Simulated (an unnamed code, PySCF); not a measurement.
System: LiCl, charge 0, multiplicity 1. SMILES: [Li][Cl]
Coordinates optimised at B3LYP-D3(BJ)/def2-TZVP (unnamed code):
```
Li
Cl 1 2.0172
```
Charge 0, spin multiplicity 1.


Quantity: enthalpy of formation at 298 K (from the atomisation energy, B3LYP-D3(BJ)/def2-TZVP harmonic zero-point and thermal terms from PySCF, and the atoms' enthalpies of formation in the G2/97 table; no spin-orbit terms, and no core term in the frozen-core levels), in eV. Valence correlation only, unless marked. UHF or UKS for open shells. Spin-orbit coupling is left out. No relativistic terms. FCI takes restricted orbitals. The coupled-cluster limit lacks core correlation, which all-electron functionals hold. CBS marks a two-point X^-3 extrapolation of the correlation energy; Hartree-Fock from the larger set. The bracket is a focal-point correction in the basis named.

```
level                                                                 program  enthalpy of formation at 298 K (eV)  minus last row
-------------------------------------------------------------  --------------  -----------------------------------  --------------
PBE/def2-TZVPD                                                        unnamed                                -1.83            0.18
TPSS/def2-TZVPD                                                         PySCF                                -1.84            0.17
r2SCAN-D4/def2-TZVPD                                          unnamed + dftd4                                -1.90            0.11
PBE0/def2-TZVP                                                        unnamed                                -1.74            0.27
MP2/6-31G                                                             unnamed                                -0.98            1.03
RI-MP2/def2-QZVPPD                                                    unnamed                                -2.01            0.00
SCS-MP2/def2-QZVPP                                                    unnamed                                -1.92            0.09
CCSD/def2-SVPD                                                        unnamed                                -1.68            0.33
CCSD/def2-TZVPPD                                                      unnamed                                -1.67            0.34
CCSD/def2-QZVPPD                                                      unnamed                                -1.82            0.19
FCI/STO-3G                                                            unnamed                                -1.22            0.79
FCI/6-31G                                                             unnamed                                -1.01            1.00
RI-MP2/CBS(def2-TZVPPD,def2-QZVPPD)+[CCSD(T)-MP2]/def2-SVPD           unnamed                                -1.98            0.03
RI-MP2/CBS(def2-TZVPPD,def2-QZVPPD)+[CCSD(T)-MP2]/def2-QZVPPD         unnamed                                -1.99            0.02
CCSD(T)/CBS(def2-TZVPPD,def2-QZVPPD)                                  unnamed                                -2.01            0.00
```
